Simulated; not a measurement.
## Molecular dynamics of CH4AlF

Input:

```yaml
crystal:
  periodic: [false, false, false]
  atoms:
    - { symbol: Al, position_ang: [0.036408, 0.007656, 0.024047] }
    - { symbol: H, position_ang: [-0.104052, -0.003808, 1.598834] }
    - { symbol: C, position_ang: [1.69187, 0.012183, -0.988074] }
    - { symbol: H, position_ang: [2.033882, -1.019596, -1.177028] }
    - { symbol: H, position_ang: [1.579601, 0.495562, -1.970221] }
    - { symbol: H, position_ang: [2.504807, 0.518413, -0.443816] }
    - { symbol: F, position_ang: [-1.419315, -0.010509, -0.824543] }
basis:
  gaussian: { orbitals: def2-SVPD }
hamiltonian:
  xc: pbe0
md:
  timestep: 0.5
  n_steps: 250
  ensemble: nve
  temperature: 300.0
  initial_velocities: maxwell_boltzmann
  seed: 207393
```

Launched with:

```bash
$ dft run input.yaml --threads 2 --pin off --max-ram 3072MiB --backend cpu --events-out ev --progress --plain --runs-dir out
```

It starts from a relaxed structure.

Output, in part (one step line in 3, the closing report, with atoms numbered from 0):

```
md step     0: t =     0.00 fs  T =   300.0 K  F+E_penalty+E_count = -10406.20503380 eV  E_kin = 0.193890 eV  conserved = -10406.01114380 eV  (25 SCF iters)
md step     3: t =     1.50 fs  T =   260.8 K  F+E_penalty+E_count = -10406.17952224 eV  E_kin = 0.168575 eV  conserved = -10406.01094675 eV  (28 SCF iters)
md step     6: t =     3.00 fs  T =   180.7 K  F+E_penalty+E_count = -10406.12744699 eV  E_kin = 0.116798 eV  conserved = -10406.01064898 eV  (29 SCF iters)
md step     9: t =     4.50 fs  T =   119.7 K  F+E_penalty+E_count = -10406.08788821 eV  E_kin = 0.077344 eV  conserved = -10406.01054381 eV  (29 SCF iters)
md step    12: t =     6.00 fs  T =   102.1 K  F+E_penalty+E_count = -10406.07656040 eV  E_kin = 0.065969 eV  conserved = -10406.01059158 eV  (29 SCF iters)
md step    15: t =     7.50 fs  T =   119.7 K  F+E_penalty+E_count = -10406.08806484 eV  E_kin = 0.077381 eV  conserved = -10406.01068361 eV  (29 SCF iters)
md step    18: t =     9.00 fs  T =   150.8 K  F+E_penalty+E_count = -10406.10834289 eV  E_kin = 0.097459 eV  conserved = -10406.01088346 eV  (29 SCF iters)
md step    21: t =    10.50 fs  T =   156.4 K  F+E_penalty+E_count = -10406.11206824 eV  E_kin = 0.101073 eV  conserved = -10406.01099520 eV  (29 SCF iters)
md step    24: t =    12.00 fs  T =   120.7 K  F+E_penalty+E_count = -10406.08874639 eV  E_kin = 0.078012 eV  conserved = -10406.01073440 eV  (29 SCF iters)
md step    27: t =    13.50 fs  T =    93.9 K  F+E_penalty+E_count = -10406.07118973 eV  E_kin = 0.060674 eV  conserved = -10406.01051536 eV  (29 SCF iters)
md step    30: t =    15.00 fs  T =   116.5 K  F+E_penalty+E_count = -10406.08603716 eV  E_kin = 0.075318 eV  conserved = -10406.01071936 eV  (29 SCF iters)
md step    33: t =    16.50 fs  T =   151.9 K  F+E_penalty+E_count = -10406.10913008 eV  E_kin = 0.098182 eV  conserved = -10406.01094851 eV  (29 SCF iters)
md step    36: t =    18.00 fs  T =   155.0 K  F+E_penalty+E_count = -10406.11099607 eV  E_kin = 0.100156 eV  conserved = -10406.01083988 eV  (29 SCF iters)
md step    39: t =    19.50 fs  T =   141.7 K  F+E_penalty+E_count = -10406.10223432 eV  E_kin = 0.091585 eV  conserved = -10406.01064910 eV  (29 SCF iters)
md step    42: t =    21.00 fs  T =   147.1 K  F+E_penalty+E_count = -10406.10573289 eV  E_kin = 0.095077 eV  conserved = -10406.01065551 eV  (29 SCF iters)
md step    45: t =    22.50 fs  T =   173.0 K  F+E_penalty+E_count = -10406.12254021 eV  E_kin = 0.111820 eV  conserved = -10406.01072020 eV  (29 SCF iters)
md step    48: t =    24.00 fs  T =   206.0 K  F+E_penalty+E_count = -10406.14395032 eV  E_kin = 0.133158 eV  conserved = -10406.01079274 eV  (29 SCF iters)
md step    51: t =    25.50 fs  T =   228.4 K  F+E_penalty+E_count = -10406.15856093 eV  E_kin = 0.147614 eV  conserved = -10406.01094741 eV  (29 SCF iters)
md step    54: t =    27.00 fs  T =   210.2 K  F+E_penalty+E_count = -10406.14686028 eV  E_kin = 0.135846 eV  conserved = -10406.01101395 eV  (29 SCF iters)
md step    57: t =    28.50 fs  T =   144.0 K  F+E_penalty+E_count = -10406.10383724 eV  E_kin = 0.093097 eV  conserved = -10406.01073991 eV  (28 SCF iters)
md step    60: t =    30.00 fs  T =    86.0 K  F+E_penalty+E_count = -10406.06597701 eV  E_kin = 0.055553 eV  conserved = -10406.01042448 eV  (29 SCF iters)
md step    63: t =    31.50 fs  T =    94.3 K  F+E_penalty+E_count = -10406.07154845 eV  E_kin = 0.060966 eV  conserved = -10406.01058243 eV  (29 SCF iters)
md step    66: t =    33.00 fs  T =   141.2 K  F+E_penalty+E_count = -10406.10216949 eV  E_kin = 0.091272 eV  conserved = -10406.01089703 eV  (29 SCF iters)
md step    69: t =    34.50 fs  T =   165.1 K  F+E_penalty+E_count = -10406.11761490 eV  E_kin = 0.106680 eV  conserved = -10406.01093466 eV  (29 SCF iters)
md step    72: t =    36.00 fs  T =   152.6 K  F+E_penalty+E_count = -10406.10941577 eV  E_kin = 0.098605 eV  conserved = -10406.01081121 eV  (26 SCF iters)
md step    75: t =    37.50 fs  T =   126.3 K  F+E_penalty+E_count = -10406.09230268 eV  E_kin = 0.081606 eV  conserved = -10406.01069701 eV  (29 SCF iters)
md step    78: t =    39.00 fs  T =   111.5 K  F+E_penalty+E_count = -10406.08263502 eV  E_kin = 0.072036 eV  conserved = -10406.01059857 eV  (29 SCF iters)
md step    81: t =    40.50 fs  T =   128.9 K  F+E_penalty+E_count = -10406.09388048 eV  E_kin = 0.083291 eV  conserved = -10406.01058930 eV  (29 SCF iters)
md step    84: t =    42.00 fs  T =   177.3 K  F+E_penalty+E_count = -10406.12540387 eV  E_kin = 0.114605 eV  conserved = -10406.01079916 eV  (29 SCF iters)
md step    87: t =    43.50 fs  T =   215.4 K  F+E_penalty+E_count = -10406.15019711 eV  E_kin = 0.139196 eV  conserved = -10406.01100091 eV  (28 SCF iters)
md step    90: t =    45.00 fs  T =   206.4 K  F+E_penalty+E_count = -10406.14429321 eV  E_kin = 0.133395 eV  conserved = -10406.01089787 eV  (27 SCF iters)
md step    93: t =    46.50 fs  T =   172.7 K  F+E_penalty+E_count = -10406.12222801 eV  E_kin = 0.111590 eV  conserved = -10406.01063814 eV  (29 SCF iters)
md step    96: t =    48.00 fs  T =   164.2 K  F+E_penalty+E_count = -10406.11673692 eV  E_kin = 0.106105 eV  conserved = -10406.01063224 eV  (29 SCF iters)
md step    99: t =    49.50 fs  T =   182.3 K  F+E_penalty+E_count = -10406.12869864 eV  E_kin = 0.117836 eV  conserved = -10406.01086284 eV  (29 SCF iters)
md step   102: t =    51.00 fs  T =   183.8 K  F+E_penalty+E_count = -10406.12970183 eV  E_kin = 0.118781 eV  conserved = -10406.01092115 eV  (29 SCF iters)
md step   105: t =    52.50 fs  T =   152.8 K  F+E_penalty+E_count = -10406.10958193 eV  E_kin = 0.098786 eV  conserved = -10406.01079624 eV  (29 SCF iters)
md step   108: t =    54.00 fs  T =   111.7 K  F+E_penalty+E_count = -10406.08281939 eV  E_kin = 0.072167 eV  conserved = -10406.01065190 eV  (29 SCF iters)
md step   111: t =    55.50 fs  T =    90.6 K  F+E_penalty+E_count = -10406.06912891 eV  E_kin = 0.058571 eV  conserved = -10406.01055831 eV  (29 SCF iters)
md step   114: t =    57.00 fs  T =   108.2 K  F+E_penalty+E_count = -10406.08056459 eV  E_kin = 0.069941 eV  conserved = -10406.01062317 eV  (29 SCF iters)
md step   117: t =    58.50 fs  T =   150.9 K  F+E_penalty+E_count = -10406.10832435 eV  E_kin = 0.097509 eV  conserved = -10406.01081584 eV  (29 SCF iters)
md step   120: t =    60.00 fs  T =   179.2 K  F+E_penalty+E_count = -10406.12681879 eV  E_kin = 0.115840 eV  conserved = -10406.01097868 eV  (28 SCF iters)
md step   123: t =    61.50 fs  T =   162.4 K  F+E_penalty+E_count = -10406.11585216 eV  E_kin = 0.104928 eV  conserved = -10406.01092441 eV  (29 SCF iters)
md step   126: t =    63.00 fs  T =   114.4 K  F+E_penalty+E_count = -10406.08457399 eV  E_kin = 0.073919 eV  conserved = -10406.01065509 eV  (28 SCF iters)
md step   129: t =    64.50 fs  T =    89.6 K  F+E_penalty+E_count = -10406.06837256 eV  E_kin = 0.057888 eV  conserved = -10406.01048480 eV  (29 SCF iters)
md step   132: t =    66.00 fs  T =   120.7 K  F+E_penalty+E_count = -10406.08864983 eV  E_kin = 0.078000 eV  conserved = -10406.01064970 eV  (29 SCF iters)
md step   135: t =    67.50 fs  T =   176.4 K  F+E_penalty+E_count = -10406.12490841 eV  E_kin = 0.114006 eV  conserved = -10406.01090201 eV  (29 SCF iters)
md step   138: t =    69.00 fs  T =   206.1 K  F+E_penalty+E_count = -10406.14416554 eV  E_kin = 0.133229 eV  conserved = -10406.01093610 eV  (29 SCF iters)
md step   141: t =    70.50 fs  T =   198.8 K  F+E_penalty+E_count = -10406.13933299 eV  E_kin = 0.128514 eV  conserved = -10406.01081912 eV  (29 SCF iters)
md step   144: t =    72.00 fs  T =   176.1 K  F+E_penalty+E_count = -10406.12452934 eV  E_kin = 0.113821 eV  conserved = -10406.01070883 eV  (29 SCF iters)
md step   147: t =    73.50 fs  T =   160.8 K  F+E_penalty+E_count = -10406.11460841 eV  E_kin = 0.103941 eV  conserved = -10406.01066712 eV  (29 SCF iters)
md step   150: t =    75.00 fs  T =   161.8 K  F+E_penalty+E_count = -10406.11527954 eV  E_kin = 0.104579 eV  conserved = -10406.01070102 eV  (29 SCF iters)
md step   153: t =    76.50 fs  T =   171.6 K  F+E_penalty+E_count = -10406.12173224 eV  E_kin = 0.110930 eV  conserved = -10406.01080188 eV  (29 SCF iters)
md step   156: t =    78.00 fs  T =   170.6 K  F+E_penalty+E_count = -10406.12113603 eV  E_kin = 0.110258 eV  conserved = -10406.01087759 eV  (29 SCF iters)
md step   159: t =    79.50 fs  T =   148.4 K  F+E_penalty+E_count = -10406.10665363 eV  E_kin = 0.095911 eV  conserved = -10406.01074271 eV  (29 SCF iters)
md step   162: t =    81.00 fs  T =   133.6 K  F+E_penalty+E_count = -10406.09692066 eV  E_kin = 0.086359 eV  conserved = -10406.01056197 eV  (29 SCF iters)
md step   165: t =    82.50 fs  T =   158.8 K  F+E_penalty+E_count = -10406.11330077 eV  E_kin = 0.102603 eV  conserved = -10406.01069811 eV  (29 SCF iters)
md step   168: t =    84.00 fs  T =   196.9 K  F+E_penalty+E_count = -10406.13824500 eV  E_kin = 0.127264 eV  conserved = -10406.01098074 eV  (29 SCF iters)
md step   171: t =    85.50 fs  T =   193.0 K  F+E_penalty+E_count = -10406.13572438 eV  E_kin = 0.124733 eV  conserved = -10406.01099139 eV  (29 SCF iters)
md step   174: t =    87.00 fs  T =   141.8 K  F+E_penalty+E_count = -10406.10237938 eV  E_kin = 0.091631 eV  conserved = -10406.01074863 eV  (29 SCF iters)
md step   177: t =    88.50 fs  T =    89.0 K  F+E_penalty+E_count = -10406.06804802 eV  E_kin = 0.057494 eV  conserved = -10406.01055424 eV  (28 SCF iters)
md step   180: t =    90.00 fs  T =    75.6 K  F+E_penalty+E_count = -10406.05937149 eV  E_kin = 0.048866 eV  conserved = -10406.01050597 eV  (29 SCF iters)
md step   183: t =    91.50 fs  T =   112.9 K  F+E_penalty+E_count = -10406.08353513 eV  E_kin = 0.072948 eV  conserved = -10406.01058746 eV  (29 SCF iters)
md step   186: t =    93.00 fs  T =   182.0 K  F+E_penalty+E_count = -10406.12844913 eV  E_kin = 0.117640 eV  conserved = -10406.01080864 eV  (29 SCF iters)
md step   189: t =    94.50 fs  T =   236.5 K  F+E_penalty+E_count = -10406.16388066 eV  E_kin = 0.152833 eV  conserved = -10406.01104763 eV  (28 SCF iters)
md step   192: t =    96.00 fs  T =   231.0 K  F+E_penalty+E_count = -10406.16032368 eV  E_kin = 0.149315 eV  conserved = -10406.01100914 eV  (28 SCF iters)
md step   195: t =    97.50 fs  T =   178.0 K  F+E_penalty+E_count = -10406.12570006 eV  E_kin = 0.115035 eV  conserved = -10406.01066554 eV  (29 SCF iters)
md step   198: t =    99.00 fs  T =   143.6 K  F+E_penalty+E_count = -10406.10337791 eV  E_kin = 0.092834 eV  conserved = -10406.01054412 eV  (29 SCF iters)
md step   201: t =   100.50 fs  T =   152.7 K  F+E_penalty+E_count = -10406.10944305 eV  E_kin = 0.098669 eV  conserved = -10406.01077362 eV  (29 SCF iters)
md step   204: t =   102.00 fs  T =   164.1 K  F+E_penalty+E_count = -10406.11693674 eV  E_kin = 0.106045 eV  conserved = -10406.01089188 eV  (29 SCF iters)
md step   207: t =   103.50 fs  T =   151.6 K  F+E_penalty+E_count = -10406.10880231 eV  E_kin = 0.098008 eV  conserved = -10406.01079444 eV  (29 SCF iters)
md step   210: t =   105.00 fs  T =   129.9 K  F+E_penalty+E_count = -10406.09468139 eV  E_kin = 0.083974 eV  conserved = -10406.01070757 eV  (29 SCF iters)
md step   213: t =   106.50 fs  T =   116.2 K  F+E_penalty+E_count = -10406.08578263 eV  E_kin = 0.075101 eV  conserved = -10406.01068166 eV  (29 SCF iters)
md step   216: t =   108.00 fs  T =   117.6 K  F+E_penalty+E_count = -10406.08664971 eV  E_kin = 0.075995 eV  conserved = -10406.01065518 eV  (29 SCF iters)
md step   219: t =   109.50 fs  T =   137.1 K  F+E_penalty+E_count = -10406.09932184 eV  E_kin = 0.088576 eV  conserved = -10406.01074630 eV  (29 SCF iters)
md step   222: t =   111.00 fs  T =   155.5 K  F+E_penalty+E_count = -10406.11142303 eV  E_kin = 0.100515 eV  conserved = -10406.01090774 eV  (27 SCF iters)
md step   225: t =   112.50 fs  T =   144.4 K  F+E_penalty+E_count = -10406.10421441 eV  E_kin = 0.093350 eV  conserved = -10406.01086392 eV  (29 SCF iters)
md step   228: t =   114.00 fs  T =   115.9 K  F+E_penalty+E_count = -10406.08553628 eV  E_kin = 0.074936 eV  conserved = -10406.01060029 eV  (29 SCF iters)
md step   231: t =   115.50 fs  T =   121.6 K  F+E_penalty+E_count = -10406.08909015 eV  E_kin = 0.078588 eV  conserved = -10406.01050176 eV  (29 SCF iters)
md step   234: t =   117.00 fs  T =   178.6 K  F+E_penalty+E_count = -10406.12619752 eV  E_kin = 0.115430 eV  conserved = -10406.01076738 eV  (29 SCF iters)
md step   237: t =   118.50 fs  T =   236.8 K  F+E_penalty+E_count = -10406.16405665 eV  E_kin = 0.153062 eV  conserved = -10406.01099416 eV  (28 SCF iters)
md step   240: t =   120.00 fs  T =   248.6 K  F+E_penalty+E_count = -10406.17165643 eV  E_kin = 0.160671 eV  conserved = -10406.01098532 eV  (28 SCF iters)
md step   243: t =   121.50 fs  T =   211.1 K  F+E_penalty+E_count = -10406.14727740 eV  E_kin = 0.136421 eV  conserved = -10406.01085650 eV  (29 SCF iters)
md step   246: t =   123.00 fs  T =   151.1 K  F+E_penalty+E_count = -10406.10831419 eV  E_kin = 0.097665 eV  conserved = -10406.01064957 eV  (29 SCF iters)
md step   249: t =   124.50 fs  T =   111.1 K  F+E_penalty+E_count = -10406.08230731 eV  E_kin = 0.071790 eV  conserved = -10406.01051711 eV  (29 SCF iters)
md step   250: t =   125.00 fs  T =   107.9 K  F+E_penalty+E_count = -10406.08026283 eV  E_kin = 0.069741 eV  conserved = -10406.01052199 eV  (25 SCF iters)
Total energy: -10406.08030184 eV, -382.4163975982 hartree
Atom 0 at     0.050039     0.057112     0.005398 Å, force    -0.833158    -0.031814     0.986855 eV/Å
Atom 1 at     0.037831     0.225435     1.663017 Å, force    -0.210195    -0.067422    -0.977462 eV/Å
Atom 2 at     1.699933    -0.019346    -0.963423 Å, force     0.462832    -0.142666    -0.345001 eV/Å
Atom 3 at     1.680666    -0.826590    -1.732643 Å, force     0.164073     0.496863     0.189272 eV/Å
Atom 4 at     1.881549     0.955558    -1.440453 Å, force    -0.189460     0.006354    -0.455966 eV/Å
Atom 5 at     2.604976    -0.121925    -0.339271 Å, force    -0.249656    -0.353160     0.138053 eV/Å
Atom 6 at    -1.453895    -0.073648    -0.821223 Å, force     0.855564     0.091844     0.464249 eV/Å
Dipole moment:     0.436308     0.033329     0.022516 e Å
```

The run went to its last step. The conserved energy stayed within 0.11 meV per atom of its start (net change 0.089 meV per atom), so the integration is sound. Over the second half the temperature averaged 0.52 of the 300 K drawn at the start: a run that starts near a minimum puts about half its kinetic energy into the potential. A run of 0.12 ps of so small a system gives no equilibrium averages.

The same pairs are bonded in the first frame and the last. Pairs count as bonded within 1.25 times the sum of covalent radii (0.12 Å more for H–H).

Last frame:

```xyz
7
Properties=species:S:1:pos:R:3
Al 0.050 0.057 0.005
H 0.038 0.225 1.663
C 1.700 -0.019 -0.963
H 1.681 -0.827 -1.733
H 1.881 0.956 -1.440
H 2.605 -0.122 -0.339
F -1.454 -0.074 -0.821
```

Time of the run: 3.1 min on 2 threads of AMD EPYC 9R45 96-Core Processor (Zen 5), on a shared host, peak memory 0.18 GiB.
